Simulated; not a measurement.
# BFH5N: reaction (ligand exchange), part 3 of 3

How high is the barrier for the reaction (ligand exchange)? Relax the two ends, then run a nudged elastic band between them. Meant to form: B1–F7, H8–H2; to break: B1–H2, H8–F7. The start is a guess near the saddle point, from which both ends are pulled out.

RKS B3LYP/def2-SVP. Earlier steps stand in the parts before.

### Step 7. Nudged elastic band

crystal.atoms is end A as relaxed above, and neb.final_atoms is end B, turned to lie on A. With 9 inner images the band has 11 in all. The start path is listed, through a guess of the saddle.

input.yaml reads:

```yaml
crystal:
  periodic: [false, false, false]
  atoms:
    - { symbol: B, position_ang: [-0.087518, -0.131396, -0.159756] }
    - { symbol: H, position_ang: [-0.099244, -0.323992, 1.041304] }
    - { symbol: H, position_ang: [0.945529, 0.084728, -0.737271] }
    - { symbol: "N", position_ang: [-1.285751, -0.220407, -0.847208] }
    - { symbol: H, position_ang: [-2.177809, -0.395219, -0.398438] }
    - { symbol: H, position_ang: [-1.358206, -0.081828, -1.848938] }
    - { symbol: F, position_ang: [-0.113905, 2.190643, 1.500044] }
    - { symbol: H, position_ang: [-0.054396, 1.261371, 1.550664] }
basis:
  gaussian: { orbitals: def2-SVP }
hamiltonian:
  xc: b3lyp
neb:
  order_check: false
  images: 9
  f_tol: 0.03
  max_iterations: 60
  final_atoms:
    - { symbol: B, position_ang: [-0.176638, 0.16935661, -0.81997173] }
    - { symbol: H, position_ang: [0.26772582, 1.17112727, 3.56659995] }
    - { symbol: H, position_ang: [0.84316405, -0.08727819, -1.41134002] }
    - { symbol: "N", position_ang: [-1.42748872, -0.16211821, -1.33682806] }
    - { symbol: H, position_ang: [-1.54441089, -0.6301459, -2.22681467] }
    - { symbol: H, position_ang: [-2.29492929, 0.04524053, -0.85304398] }
    - { symbol: F, position_ang: [-0.09886821, 0.79051129, 0.36877356] }
    - { symbol: H, position_ang: [0.20014524, 1.08720662, 2.81302596] }
  initial_path:
    images:
      - { positions_ang: [[-0.087518, -0.131396, -0.159756], [-0.099244, -0.323992, 1.041304], [0.945529, 0.084728, -0.737271], [-1.285751, -0.220407, -0.847208], [-2.177809, -0.395219, -0.398438], [-1.358206, -0.081828, -1.848938], [-0.113905, 2.190643, 1.500044], [-0.054396, 1.261371, 1.550664]] }
      - { positions_ang: [[-0.06961062, -0.1044301, -0.12384873], [-0.08267574, -0.24447311, 1.14465732], [0.96433145, 0.06448427, -0.70232628], [-1.29477813, -0.18457358, -0.83176746], [-2.14137737, -0.48756406, -0.44716005], [-1.40210438, 0.08332029, -1.76676527], [-0.1344198, 2.0620294, 1.29165432], [-0.07066541, 1.19510689, 1.53595715]] }
      - { positions_ang: [[-0.05170324, -0.0774642, -0.08794146], [-0.06610749, -0.16495421, 1.24801064], [0.98313391, 0.04424054, -0.66738156], [-1.30380526, -0.14874015, -0.81632693], [-2.10494574, -0.57990912, -0.4958821], [-1.44600275, 0.24846858, -1.68459253], [-0.15493461, 1.9334158, 1.08326463], [-0.08693482, 1.12884277, 1.5212503]] }
      - { positions_ang: [[-0.03379586, -0.05049831, -0.0520342], [-0.04953923, -0.08543532, 1.35136397], [1.00193636, 0.0239968, -0.63243684], [-1.31283239, -0.11290673, -0.80088639], [-2.0685141, -0.67225418, -0.54460415], [-1.48990113, 0.41361687, -1.6024198], [-0.17544941, 1.8048022, 0.87487495], [-0.10320423, 1.06257866, 1.50654346]] }
      - { positions_ang: [[-0.01588849, -0.02353241, -0.01612693], [-0.03297098, -0.00591643, 1.45471729], [1.02073881, 0.00375307, -0.59749213], [-1.32185952, -0.0770733, -0.78544585], [-2.03208247, -0.76459924, -0.5933262], [-1.5337995, 0.57876516, -1.52024707], [-0.19596421, 1.6761886, 0.66648527], [-0.11947364, 0.99631455, 1.49183661]] }
      - { positions_ang: [[0.00201889, 0.00343349, 0.01978034], [-0.01640272, 0.07360247, 1.55807061], [1.03954127, -0.01649066, -0.56254741], [-1.33088666, -0.04123988, -0.77000531], [-1.99565084, -0.8569443, -0.64204824], [-1.57769788, 0.74391344, -1.43807433], [-0.21647902, 1.547575, 0.45809559], [-0.13574305, 0.93005043, 1.47712976]] }
      - { positions_ang: [[-0.03371249, 0.03661811, -0.14817008], [0.04042299, 0.29310743, 1.95977648], [1.00026582, -0.03064817, -0.73230593], [-1.35020707, -0.06541555, -0.88336986], [-1.90540285, -0.81158462, -0.95900153], [-1.72114416, 0.60417886, -1.32106826], [-0.19295685, 1.39616226, 0.44023118], [-0.06856539, 0.96148167, 1.744309]] }
      - { positions_ang: [[-0.06944386, 0.06980274, -0.31612049], [0.09724869, 0.51261239, 2.36148235], [0.96099038, -0.04480567, -0.90206445], [-1.36952748, -0.08959121, -0.99673441], [-1.81515486, -0.76622494, -1.27595482], [-1.86459044, 0.46444428, -1.20406219], [-0.16943469, 1.24474952, 0.42236678], [-0.00138773, 0.99291291, 2.01148824]] }
      - { positions_ang: [[-0.10517524, 0.10298736, -0.4840709], [0.1540744, 0.73211735, 2.76318822], [0.92171494, -0.05896318, -1.07182297], [-1.38884789, -0.11376688, -1.11009896], [-1.72490687, -0.72086526, -1.5929081], [-2.00803673, 0.32470969, -1.08705612], [-0.14591253, 1.09333677, 0.40450237], [0.06578992, 1.02434415, 2.27866748]] }
      - { positions_ang: [[-0.14090662, 0.13617198, -0.65202132], [0.21090011, 0.95162231, 3.16489408], [0.88243949, -0.07312069, -1.24158149], [-1.40816831, -0.13794255, -1.22346351], [-1.63465888, -0.67550558, -1.90986139], [-2.15148301, 0.18497511, -0.97005005], [-0.12239037, 0.94192403, 0.38663797], [0.13296758, 1.05577539, 2.54584672]] }
      - { positions_ang: [[-0.176638, 0.16935661, -0.81997173], [0.26772582, 1.17112727, 3.56659995], [0.84316405, -0.08727819, -1.41134002], [-1.42748872, -0.16211821, -1.33682806], [-1.54441089, -0.6301459, -2.22681467], [-2.29492929, 0.04524053, -0.85304398], [-0.09886821, 0.79051129, 0.36877356], [0.20014524, 1.08720662, 2.81302596]] }
```

Started as:

```
$ dft run input.yaml --threads 1 --pin off --max-ram 2048MiB --backend cpu --events-out ev --progress --plain --runs-dir out
```

Log:

```text
Warning: RAYON_NUM_THREADS=1 ignored (pool sized by the plan → 1); use --threads N
Engine: dft, aarch64-unknown-linux-gnu
Functional definition: B3LYP
  parameter a0 = 0.2
  parameter ax = 0.72
  parameter ac = 0.81
  exchange = (1 - a0 - ax)*slater_x + ax*b88_x + a0*exact_x
  correlation = (1 - ac)*vwn_rpa_c + ac*lyp_c
736 factors; integrals over basis functions are off by at most 4.7e-4 eV
mean field evaluation 1: about -4955.9462 eV, gradient 5.6e1 eV
mean field evaluation 2: about -4948.6244 eV, gradient 8.0e1 eV
mean field evaluation 4: about -4961.8735 eV, gradient 2.8e0 eV
mean field evaluation 8: about -4961.8878 eV, gradient 7.9e-3 eV
mean field -4961.88780123 eV, -182.3460134070 hartree, gradient 2.9e-5 eV, S^2 0.000000; 0 other end points of the search recorded, 0 dependent functions left out
[... 4 lines left out ...]
mean field -4963.18155702 eV, -182.3935580551 hartree, gradient 3.6e-5 eV, S^2 0.000000; 0 other end points of the search recorded, 0 dependent functions left out
[... 2 lines left out ...]
NEB end point (image 0): max|allowed force component| = 9.552e-3 eV/Å (the criterion of neb.relax_end_points is 1.000e-2)
NEB end point (image 10): max|allowed force component| = 2.158e-2 eV/Å (the criterion of neb.relax_end_points is 1.000e-2)
[... 2 lines left out ...]
mean field -4961.62034337 eV, -182.3361845117 hartree, gradient 4.6e-5 eV, S^2 0.000000; 0 other end points of the search recorded, 0 dependent functions left out
[... 3 lines left out ...]
mean field -4961.06172805 eV, -182.3156557773 hartree, gradient 1.2e-5 eV, S^2 0.000000; 0 other end points of the search recorded, 0 dependent functions left out
[... 4 lines left out ...]
mean field -4960.31864030 eV, -182.2883478062 hartree, gradient 2.1e-5 eV, S^2 0.000000; 0 other end points of the search recorded, 0 dependent functions left out
[... 3 lines left out ...]
mean field -4959.40298445 eV, -182.2546980744 hartree, gradient 4.9e-5 eV, S^2 0.000000; 0 other end points of the search recorded, 0 dependent functions left out
[... 4 lines left out ...]
mean field -4958.56739808 eV, -182.2239908417 hartree, gradient 4.3e-5 eV, S^2 0.000000; 0 other end points of the search recorded, 0 dependent functions left out
[... 3 lines left out ...]
mean field -4958.40983802 eV, -182.2182006163 hartree, gradient 1.6e-5 eV, S^2 0.000000; 0 other end points of the search recorded, 0 dependent functions left out
[... 3 lines left out ...]
mean field -4957.13675062 eV, -182.1714155172 hartree, gradient 2.5e-5 eV, S^2 0.000000; 0 other end points of the search recorded, 0 dependent functions left out
[... 4 lines left out ...]
mean field -4957.48322003 eV, -182.1841480331 hartree, gradient 1.8e-5 eV, S^2 0.000000; 0 other end points of the search recorded, 0 dependent functions left out
[... 3 lines left out ...]
[...]
NEB iter   1: max|band force component| = 2.719e1 eV/Å  barrier→ = 4.7511 eV  barrier← = 6.0448 eV  Δτ_max = 0.1992 Å  (251 SCF iters)
NEB iter   2: max|band force component| = 3.096e0 eV/Å  barrier→ = 2.1065 eV  barrier← = 3.4002 eV  Δτ_max = 0.2000 Å  (249 SCF iters)
[... from here on, the SCF cycles and remarks between the steps are left out, and one step in 5 is shown ...]
NEB iter   5: max|band force component| = 1.804e0 eV/Å  barrier→ = 1.5767 eV  barrier← = 2.8705 eV  Δτ_max = 0.0999 Å  (216 SCF iters)
NEB iter  10: max|band force component| = 6.665e-1 eV/Å  barrier→ = 1.3774 eV  barrier← = 2.6711 eV  Δτ_max = 0.1863 Å  (211 SCF iters)
NEB iter  15: max|band force component| = 7.144e-1 eV/Å  barrier→ = 1.4591 eV  barrier← = 2.7529 eV  CI = image 4  Δτ_max = 0.0918 Å  (212 SCF iters)
NEB iter  20: max|band force component| = 1.390e0 eV/Å  barrier→ = 1.2976 eV  barrier← = 2.5914 eV  CI = image 2  Δτ_max = 0.0919 Å  (216 SCF iters)
NEB iter  25: max|band force component| = 2.573e0 eV/Å  barrier→ = 1.3723 eV  barrier← = 2.6660 eV  CI = image 5  Δτ_max = 0.1003 Å  (224 SCF iters)
NEB iter  30: max|band force component| = 1.294e0 eV/Å  barrier→ = 1.3274 eV  barrier← = 2.6211 eV  CI = image 2  Δτ_max = 0.0497 Å  (220 SCF iters)
NEB iter  35: max|band force component| = 3.417e-1 eV/Å  barrier→ = 1.3246 eV  barrier← = 2.6183 eV  CI = image 2  Δτ_max = 0.0986 Å  (209 SCF iters)
NEB iter  40: max|band force component| = 5.796e-1 eV/Å  barrier→ = 1.1856 eV  barrier← = 2.4793 eV  CI = image 2  Δτ_max = 0.1970 Å  (217 SCF iters)
NEB iter  45: max|band force component| = 1.276e0 eV/Å  barrier→ = 1.3244 eV  barrier← = 2.6181 eV  CI = image 2  Δτ_max = 0.0245 Å  (200 SCF iters)
NEB iter  50: max|band force component| = 9.022e-1 eV/Å  barrier→ = 1.3243 eV  barrier← = 2.6181 eV  CI = image 2  Δτ_max = 0.1041 Å  (206 SCF iters)
NEB iter  55: max|band force component| = 7.990e-1 eV/Å  barrier→ = 1.3243 eV  barrier← = 2.6181 eV  CI = image 2  Δτ_max = 0.0494 Å  (200 SCF iters)
NEB iter  60: max|band force component| = 3.378e-1 eV/Å  barrier→ = 1.3243 eV  barrier← = 2.6181 eV  CI = image 2  Δτ_max = 0.0985 Å  (200 SCF iters)
[...]
this run last wrote the band of iteration 60 to <dir>
Error: NEB band did not converge after 60 iterations: max|band force component| = 3.38e-1 eV/Å (threshold 3.0e-2); raise `neb.max_iterations` in a new run, which can start from the last band evaluated (`neb.initial_path`, with `crystal.atoms` and `neb.final_atoms` set to its first and last images), add images, or start from endpoints closer to local minima. Where this run's directory can be resumed (`checkpoint.write`), a resume goes on for up to `neb.max_iterations` more; to start a new run from the last band, take its images' positions from the `neb_iteration` event of iteration 60 (`data.images[].positions_ang`), in the event stream of the run that computed that iteration (not this run's, if it was resumed behind it). With `checkpoint.write`, `steps/00-neb/state/checkpoint.json` in the run directory holds the last saved band, under `neb.evaluated.images[].positions_ang` (a band under a hybrid functional on support functions is neither saved nor resumed: `neb.initial_path` says where its path is): check the last entry of `neb.iterations` there, which is earlier than 60 if that iteration was not saved or its write failed. If the band's step has no `state` directory and holds `state.next`, a write was cut short, and the file is under `state.next` instead (behind a loss of power it can be under `state.prev`)
this run wrote the band of iteration 60 to <dir> as well, whether or not its events were kept: a new run's `neb.initial_path` can list its `images[].positions_ang`
a run's events are kept only if it was started with --events-out <file>, and are in that file
```

Wall time 22 min (1 thread of Arm Neoverse N1, shared host); peak memory 0.13 GiB.

### Step 8. Images and barrier

The run ended unconverged after 60 band iterations. The table shows its last band, which is no minimum-energy path. Images 0 and 10 are the ends. Energies count from image 0; the path length is the program's own measure over all atoms.

```tsv
image	path (Å)	energy (eV)	B1–F7 (Å)	H8–H2 (Å)	B1–H2 (Å)	H8–F7 (Å)	band force (eV/Å)
0	0.000	0.0000	2.85	1.67	1.22	0.93	-
1	1.135	0.3264	2.57	2.19	1.22	0.93	0.000
2*	2.270	1.3243	2.25	1.82	1.23	0.94	0.001
3	3.158	0.6280	2.52	1.57	1.22	0.94	0.033
4	4.046	0.0691	2.59	1.55	1.22	0.94	0.160
5	4.940	0.9080	2.00	1.29	1.28	0.99	0.338
6	5.905	-0.4419	1.40	0.77	1.91	1.74	0.120
7	6.871	-1.2239	1.34	0.76	2.81	2.38	0.116
8	7.837	-1.2794	1.34	0.76	3.59	2.49	0.005
9	8.803	-1.2910	1.34	0.76	4.14	2.48	0.006
10	9.769	-1.2938	1.34	0.76	4.52	2.48	-
```

The star marks the climbing image.

image, energy (eV) and a bar:
```
        0      0.000 ###############
        1      0.326 ###################
        2      1.324 ##############################
        3      0.628 ######################
        4      0.069 ################
        5      0.908 #########################
        6     -0.442 ##########
        7     -1.224 #
        8     -1.279 
        9     -1.291 
       10     -1.294
```

The top of the band by iteration:

```tsv
iteration	highest image above image 0 (eV)	largest band force (eV/Å)
1	4.7510	27.189
6	1.4490	1.027
11	1.4001	1.582
16	1.3898	0.607
21	1.2871	2.395
26	1.3557	1.342
31	1.3293	0.661
36	1.3244	0.310
41	1.3206	0.502
46	1.3243	1.104
51	1.3243	1.829
56	1.3243	0.519
60	1.3243	0.338
```

The band as a trajectory file:

```xyz
8
image=0 dE=0.0000
B    -0.088   -0.131   -0.160
H    -0.099   -0.324    1.041
H     0.946    0.085   -0.737
N    -1.286   -0.220   -0.847
H    -2.178   -0.395   -0.398
H    -1.358   -0.082   -1.849
F    -0.114    2.191    1.500
H    -0.054    1.261    1.551
8
image=1 dE=0.3264
B    -0.074   -0.240   -0.062
H    -0.136   -0.714    1.056
H     0.987    0.122   -0.496
N    -1.258   -0.183   -0.796
H    -2.076   -0.709   -0.522
H    -1.478    0.531   -1.473
F    -0.114    2.146    0.902
H    -0.082    1.431    1.492
8
image=2 dE=1.3243
B    -0.084   -0.152   -0.045
H    -0.268   -0.332    1.162
H     1.063   -0.204   -0.423
N    -1.192   -0.115   -1.001
H    -1.791   -0.936   -0.866
H    -1.808    0.674   -0.788
F    -0.069    1.989    0.645
H    -0.083    1.459    1.415
8
image=3 dE=0.6280
B    -0.101   -0.223    0.020
H    -0.208   -0.071    1.227
H     0.977   -0.561   -0.401
N    -1.241   -0.113   -0.792
H    -1.558   -0.858   -1.393
H    -1.995    0.511   -0.539
F    -0.040    2.207    0.687
H    -0.065    1.492    1.292
8
image=4 dE=0.0691
B    -0.247   -0.322    0.197
H    -0.362    0.035    1.361
H     0.788   -0.800   -0.179
N    -1.324   -0.157   -0.656
H    -1.267   -0.390   -1.641
H    -2.172    0.338   -0.405
F     0.319    2.191    0.435
H     0.032    1.490    0.988
8
image=5 dE=0.9080
B    -0.152   -0.107    0.138
H    -0.196    0.058    1.410
H     0.858   -0.661   -0.199
N    -1.320   -0.088   -0.638
H    -1.458   -0.720   -1.413
H    -1.930    0.722   -0.607
F     0.061    1.876    0.308
H    -0.095    1.304    1.103
8
image=6 dE=-0.4419
B    -0.063    0.340   -0.240
H    -0.133    0.137    1.662
H     0.894   -0.404   -0.303
N    -1.328   -0.076   -0.655
H    -1.470   -0.826   -1.317
H    -2.078    0.604   -0.609
F     0.060    1.707    0.017
H    -0.115    0.903    1.545
8
image=7 dE=-1.2239
B    -0.060    0.434   -0.562
H    -0.138    0.142    2.234
H     0.906   -0.287   -0.597
N    -1.340   -0.038   -0.842
H    -1.521   -0.990   -1.133
H    -2.165    0.547   -0.773
F     0.096    1.725   -0.221
H    -0.010    0.850    1.993
8
image=8 dE=-1.2794
B    -0.085    0.383   -0.716
H    -0.057    0.441    2.878
H     0.904   -0.253   -0.984
N    -1.362   -0.093   -1.004
H    -1.525   -0.991   -1.442
H    -2.205    0.425   -0.781
F     0.053    1.580   -0.123
H     0.046    0.891    2.273
8
image=9 dE=-1.2910
B    -0.134    0.289   -0.790
H     0.127    0.806    3.309
H     0.872   -0.204   -1.236
N    -1.399   -0.140   -1.185
H    -1.538   -0.882   -1.859
H    -2.255    0.262   -0.819
F    -0.028    1.278    0.114
H     0.125    0.975    2.567
8
image=10 dE=-1.2938
B    -0.177    0.169   -0.820
H     0.268    1.171    3.567
H     0.843   -0.087   -1.411
N    -1.427   -0.162   -1.337
H    -1.544   -0.630   -2.227
H    -2.295    0.045   -0.853
F    -0.099    0.791    0.369
H     0.200    1.087    2.813
```

### Step 9. The band again, with other settings

crystal.atoms is end A as relaxed above, and neb.final_atoms is end B, turned to lie on A. With 9 inner images the band has 11 in all. The start path is listed, through a guess of the saddle.

input.yaml: that of step 7 with these lines changed.

```diff
@@ -20,2 +20,3 @@
   max_iterations: 60
+  spring: { min: 2.0, max: 10.0 }
   final_atoms:
```

Started as:

```
$ dft run input.yaml --threads 1 --pin off --max-ram 2048MiB --backend cpu --events-out ev --progress --plain --runs-dir out
```

Log, cut to the lines that bear on the results:

```text
Warning: RAYON_NUM_THREADS=1 ignored (pool sized by the plan → 1); use --threads N
[...]
[... 1 set-up line as earlier in the session ...]
[...]
736 factors; integrals over basis functions are off by at most 4.7e-4 eV
[...]
mean field -4961.88780123 eV, -182.3460134070 hartree, gradient 2.9e-5 eV, S^2 0.000000; 0 other end points of the search recorded, 0 dependent functions left out
[...]
reference -4961.88800354 eV, -182.3460208417 hartree; 13, 13 occupied and 54, 54 virtual orbitals, 736 factors
[...]
reference -4957.13695724 eV, -182.1714231106 hartree; 13, 13 occupied and 54, 54 virtual orbitals, 736 factors
736 factors; integrals over basis functions are off by at most 6.6e-4 eV
[...]
mean field -4957.48322003 eV, -182.1841480331 hartree, gradient 1.8e-5 eV, S^2 0.000000; 0 other end points of the search recorded, 0 dependent functions left out
[...]
reference -4957.48343221 eV, -182.1841558308 hartree; 13, 13 occupied and 54, 54 virtual orbitals, 736 factors
732 factors; integrals over basis functions are off by at most 6.2e-4 eV
[...]
```

### Step 10. The output, continued: band between the two ends

The log, continued, cut to the lines that bear on the results:

```text
NEB iter   1: max|band force component| = 2.720e1 eV/Å  barrier→ = 4.7511 eV  barrier← = 6.0448 eV  Δτ_max = 0.2000 Å  (251 SCF iters)
[...]
NEB iter  10: max|band force component| = 2.601e-1 eV/Å  barrier→ = 1.6057 eV  barrier← = 2.8995 eV  CI = image 4  Δτ_max = 0.0540 Å  (211 SCF iters)
[...]
NEB iter  19: max|band force component| = 1.269e0 eV/Å  barrier→ = 1.4340 eV  barrier← = 2.7277 eV  CI = image 4  Δτ_max = 0.0488 Å  (221 SCF iters)
[...]
Atom 4 at    -2.199097    -0.076322    -0.292650 Å, force    -0.000026     0.000014     0.000034 eV/Å
Atom 5 at    -1.307443    -0.083424    -1.731958 Å, force    -0.000048     0.000003    -0.000014 eV/Å
Atom 6 at    -0.220968     1.715594     0.895108 Å, force    -0.000000    -0.000009     0.000007 eV/Å
Atom 7 at    -0.089534     0.640223     1.392433 Å, force     0.000001     0.000028     0.000015 eV/Å
Dipole moment:    -0.289062    -0.268524    -0.066402 e Å
this run last wrote the band of iteration 37 to <dir>
```

It took 14 min on 1 thread of Arm Neoverse N1, shared host; peak memory 0.13 GiB.

### Step 11. Images and barrier

Images 0 and 10 are the ends. Energies count from image 0; the path length is the program's own measure over all atoms.

```tsv
image	path (Å)	energy (eV)	B1–F7 (Å)	H8–H2 (Å)	B1–H2 (Å)	H8–F7 (Å)	band force (eV/Å)
0	0.000	0.0000	2.85	1.67	1.22	0.93	-
1	0.589	0.1541	2.38	1.47	1.23	0.94	0.000
2	0.909	0.5107	2.05	1.29	1.25	0.98	0.000
3	1.125	0.8881	1.84	1.14	1.30	1.06	0.000
4*	1.310	1.0764	1.70	1.00	1.37	1.19	0.000
5	1.644	0.4865	1.49	0.82	1.56	1.48	0.004
6	2.240	-0.5674	1.37	0.76	1.93	1.80	0.010
7	3.914	-0.2819	1.34	0.76	2.46	2.72	0.017
8	5.587	-1.2515	1.34	0.76	3.04	3.75	0.022
9	7.263	-1.2834	1.34	0.76	3.75	2.53	0.000
10	8.938	-1.2938	1.34	0.76	4.52	2.48	-
```

The star marks the climbing image.

image, energy (eV) and a bar:
```
        0      0.000 ################
        1      0.154 ##################
        2      0.511 #######################
        3      0.888 ############################
        4      1.076 ##############################
        5      0.486 #######################
        6     -0.567 #########
        7     -0.282 #############
        8     -1.252 #
        9     -1.283 
       10     -1.294
```

### Step 12. What came out

What follows sums up all 3 parts.

| quantity | value |
| --- | --- |
| end A | 7 moves, 0.070 eV lower |
| end B | 31 moves, 0.223 eV lower |
| first band: band | not converged after 60 iterations |
| first band: highest image of the last band | 1.32 eV above image 0 (no barrier of the system) |
| second band | top 1.076 eV above image 0, 37 iterations, 9 inner images |
| time, first and second band | 22 min and 14 min |

In the first band: the band did not converge, so no barrier can be quoted. Its largest force still stood at 0.34 eV/Å, against a threshold of 0.03. By distance, end A alone has B1–H2, F7–H8 and end B alone has B1–F7, H2–H8.
